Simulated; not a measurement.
Input:
A basis named .json is the Basis Set Exchange file of that set.

Input:
```yaml
crystal:
  periodic: [false, false, false]
  atoms:
    - {symbol: C, position_ang: [-0.97165697, -0.65156654, -0.00520927]}
    - {symbol: C, position_ang: [0.00620844, 0.49447777, 0.00506174]}
    - {symbol: H, position_ang: [-0.45337239, -1.61395950, -0.01586483]}
    - {symbol: H, position_ang: [-1.61078508, -0.57064172, 0.87489567]}
    - {symbol: H, position_ang: [-1.61344761, -0.55262858, -0.88152790]}
    - {symbol: O, position_ang: [1.18378704, 0.45997030, 0.00292278]}
basis:
  gaussian:
    orbitals: cc-pwCVTZ.json
magnetization: {spin_polarized: true, initial_magnetization: 1}
correlation: {method: ccsd_t, frozen_orbitals: {C: 0, H: 0, O: 0}}
```

**Question.** What final total energy does it print?

**Answer.** -153.09521 Eh (CCSD(T,full)/cc-pwCVTZ).
